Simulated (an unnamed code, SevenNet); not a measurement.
## α-phase B: lattice constant a by level of theory

No measured value is used here.

| level (code) | value (Å) |
|---|---|
| SevenNet-l3i5 (SevenNet) | 4.900 |
| LDA (unnamed code) | 4.841 |
| PBE (unnamed code) | 4.899 |
| rVV10 (unnamed code) | 4.908 |

Cutoffs differ between the levels. The unnamed code's density-functional and Hartree–Fock values are scalar-relativistic unless marked +SOC, with PAW data made under PBE.

Machine-learned potentials (SevenNet-l3i5) are trained on DFT data, which may include these solids.

The unnamed code is a first-principles code.
